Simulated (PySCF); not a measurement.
One of the candidates below gave these computed data.

- 13C NMR: chemical shifts (computed TMS as zero) by class: 166.9 (1 C), 132.5 (1 C), 67.0 (1 C), 11.2 (1 C) ppm [GIAO PBE0/pcSseg-1]
- 1H NMR: chemical shifts (computed TMS as zero) by class: 8.29 (1 H), 3.42 (2 H), 2.37 (1 H) ppm [GIAO PBE0/pcSseg-1]
- NMR, other nuclei: isotropic shieldings of nuclei other than C and H, by class: -5 (1 N), 17 (1 O) ppm [GIAO PBE0/pcSseg-1]
- Rotational structure: rotational constants A, B, C: 10.817, 1.861, 1.813 GHz [GFN2-xTB]

Electronic properties: PySCF, gas phase, density fitting. Levels stand in brackets. Geometry: GFN2-xTB, one conformer, isolated ion. No diffuse functions stand in pcSseg-1, which bears on an anion's orbital energies. NMR classes are plain means over equivalent atoms (diastereotopic ones count apart unless rotation or inversion swaps them), as if these changed places fast.

Question: Which candidate is it?
A. `C/C=C(\[O-])C#N`
B. `[O-]c1ccco1`
C. `N#CC/C=C\[O-]`

Answer: C. It is `N#CC/C=C\[O-]`. Numbering: `[N:1]#[C:2][CH2:3]/[CH:4]=[CH:5]\[O-:6]`. 4 carbons fall into 4 classes; from least to most shielded: vinylic carbon bearing oxygen [C5] (166.9 ppm), nitrile carbon [C2] (132.5 ppm), carbon bonded to 2 C and H [C4] (67.0 ppm), sp3 carbon next to a nitrile [C3] (11.2 ppm). Hydrogen classes from least to most shielded: 1 H on a vinylic carbon bearing oxygen, C5 (8.29 ppm), 2 H on an sp3 carbon next to a nitrile, C3 (3.42 ppm, a mean of values up to 2.3 ppm apart in this geometry), 1 H on a carbon bonded to 2 C and H, C4 (2.37 ppm). The other shieldings belong to: -5 ppm, nitrile nitrogen [N1]; 17 ppm, enolate oxygen [O6]. The optimised geometry has point group C1 and is an asymmetric top.

The others, at the same levels:
- `C/C=C(\[O-])C#N` fails: its computed 13C shifts are 149.0 (1 C), 129.2 (1 C), 90.3 (1 C), 12.7 (1 C) ppm, 1H shifts are 3.65 (1 H), 1.78 (3 H) ppm and rotational constant A is 8.517 GHz (against 10.817 GHz).
- `[O-]c1ccco1` fails: it has 3 hydrogens where the 1H data count 4; its computed 13C shifts are 177.0 (1 C), 116.1 (1 C), 115.4 (1 C), 66.3 (1 C) ppm, 1H shifts are 5.94 (1 H), 5.74 (1 H), 3.50 (1 H) ppm and rotational constant A is 9.212 GHz (against 10.817 GHz).

Each candidate is one conformer, not necessarily the lowest. The conformers computed, where there is a choice (atom-mapped SMILES and torsion angles):
- `[N:1]#[C:2][CH2:3]/[CH:4]=[CH:5]\[O-:6]`: C2–C3–C4–C5 -118°

Time and hardware: 3 timed runs behind this (PBE0/pcSseg-1 NMR shielding; inputs of 9 to 10 atoms) took 8.1 to 14 s of wall time each, on one thread of Intel Xeon Platinum 8488C (where recorded). Some hosts were shared with other jobs.
